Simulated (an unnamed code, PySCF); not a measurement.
Bond length: BP86/def2-SVP against CCSD(T) for 6 species with O–H bonds (Å; each level at its own relaxed geometries; PySCF for BP86/def2-SVP; the unnamed code for the rest; where no basis is named, def2-TZVP; correlated levels with the program's default frozen cores; DFT functionals carry a dispersion term only where D3 is named; B3LYP without a tag has the VWN-RPA local term).

| species | quantity | BP86/def2-SVP | B3LYP/6-31G* | CCSD(T) | BP86/def2-SVP − CCSD(T) |
|---|---|---|---|---|---|
| [BH2O2]+, singlet | mean O–H bond | 0.980 | 0.974 | 0.972 | +0.009 |
| methanol, singlet | mean O–H bond | 0.975 | 0.969 | 0.963 | +0.011 |
| SiH(OH), singlet | mean O–H bond | 0.978 | 0.970 | 0.965 | +0.013 |
| [GeHO]+, singlet | mean O–H bond | 0.981 | 0.972 | 0.968 | +0.013 |
| Li(OH), singlet | mean O–H bond | 0.965 | 0.958 | 0.952 | +0.013 |
| CH(OH), singlet | mean O–H bond | 0.985 | 0.976 | 0.971 | +0.014 |

Over these rows BP86/def2-SVP lies above CCSD(T) in 6 and below it in 0. Mean signed difference +0.012 Å (median +0.013), mean absolute 0.012 Å. Range: +0.009 ([BH2O2]+, singlet) to +0.014 (CH(OH), singlet); nearest: [BH2O2]+, singlet.

CCSD(T) is a level with limits of its own, so these are differences from it and not errors. Atoms up to krypton are treated without relativity. How the rows were picked: each rests on the lowest structure that CCSD(T) found for a species, here main-group singlets alone whose bonds of this kind lie within 0.06 Å of each other, and only if it has the bonds drawn (isomer and cluster sets apart). 6 such values of this class stand on points that pass the checks (modes over 15 cm⁻¹, clear bonding, no singlet with degenerate open orbitals and, where defined, T1 under 0.022 for singlets or 0.03 for open shells and <S²> within 0.1 of the pure value); d metals and atoms beyond krypton are not taken. For 6 of them BP86/def2-SVP reaches like points (same bonds, angles within 12°, torsions within 30°, angle sums at three-coordinate atoms within 8°) that pass too. All of them are shown. Differences are taken before rounding.

SiH(OH), singlet, CH(OH), singlet: The log notes that the restricted HF determinant, a minimum among restricted ones, is lowered by spin polarisation, as is common in HF with low-lying triplets, stretched bonds or diradicals.
